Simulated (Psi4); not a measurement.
Here is a job for Psi4.
```
memory 2 GB

molecule mol {
0 4
  C     0.115006    0.052011   -0.053020
  O     0.262587    1.216662   -0.495616
  O    -1.208255   -0.243273    0.453609
  H    -1.686173    0.584178    0.317914
  C     0.980943   -0.979983    0.033437
  H     0.680039   -1.927420    0.448958
  H     1.995774   -0.876036   -0.313310
}

set basis sto-3g
set reference uhf

energy('mp2')
print_variables()
```

Task: What does this run give for the MP2 correlation energy, total energy, SCF-reference <S^2>?

Result: 
MP2 correlation energy: -0.1223 Eh
total energy: -224.1328 Eh
SCF-reference <S^2>: 3.765

These values belong to a quartet, an excited spin state of this radical (CH2COOH), whose ground state is a doublet. The SCF solution isn't shown to be the lowest quartet.
